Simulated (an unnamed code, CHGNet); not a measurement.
# Chalcopyrite AgAlS2: properties by level of theory

```csv
level (code),equilibrium lattice constant a (Å),c axis length (Å)
CHGNet 0.3.0 (CHGNet),5.788,10.350
PBEsol (unnamed code),5.628,___
HSE06 (unnamed code),5.739,10.392
PBE0 (unnamed code),5.738,10.384
```

Question: Fill in the missing entries.

Answer: 
- PBEsol (unnamed code), c axis length (Å): 10.449

The unnamed code's density-functional and Hartree–Fock values are scalar-relativistic unless marked +SOC, with PAW data made under PBE.
